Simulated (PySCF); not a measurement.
Gas-phase reaction: Al(CH3)2OH + CH3COOH → AlO + 2 CH3CHO (ethanal) + 3 H

Method: PySCF energies plus ideal-gas RRHO corrections (1 bar). † marks an energy on the PBE0/def2-TZVP geometry and frequencies; other levels use their own. 6-31G* has spherical d functions here. Open shells (unrestricted): AlO (multiplicity 2), H (multiplicity 2); the rest are closed-shell singlets. B3LYP is the form with VWN-RPA correlation. Al(CH3)2OH: computed as isolated molecules; such fragments, hydroxides, amides, oligomers or adducts are transient or little studied in the gas.

| level | ΔH°(298 K), kJ |
|---|---|
| B3LYP/6-31G* | 1133 |
| BLYP/def2-TZVP† | 1099 |
| M06-2X/def2-TZVP† | 1212 |
| PBE/def2-SVP | 1135 |
| PBE/def2-TZVP† | [?] |
| PBE0/def2-QZVP† | [?] |
| PBE0/def2-TZVP | 1177 |
| r2SCAN/def2-TZVP† | [?] |
| LDA/def2-TZVP† | 1283 |
| ωB97M-V/def2-TZVP† | 1205 |
| ωB97X-V/def2-TZVP† | [?] |

Problem. What belongs in the gaps?

Solution. 
- PBE/def2-TZVP†, ΔH°(298 K), kJ: 1128
- PBE0/def2-QZVP†, ΔH°(298 K), kJ: 1185
- r2SCAN/def2-TZVP†, ΔH°(298 K), kJ: 1185
- ωB97X-V/def2-TZVP†, ΔH°(298 K), kJ: 1208
